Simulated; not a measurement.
## How the smallest direct gap on the k points sampled of rutile MgF2 moves with the method

No measured value is used here.

**Question.** Put these levels in order of the smallest direct gap on the k points sampled that they give for rutile MgF2, smallest first: Hartree–Fock, PBEsol, RPBE.

**Answer.** PBEsol (6.96 eV), RPBE (7.45 eV), Hartree–Fock (19.84 eV)

Computed values are for a static lattice.  Values are at the measured cell (atoms relaxed with PBEsol). Cutoffs and k meshes differ between the levels. The program's density-functional and Hartree–Fock values are scalar-relativistic unless marked +SOC, with PAW data made under PBE.
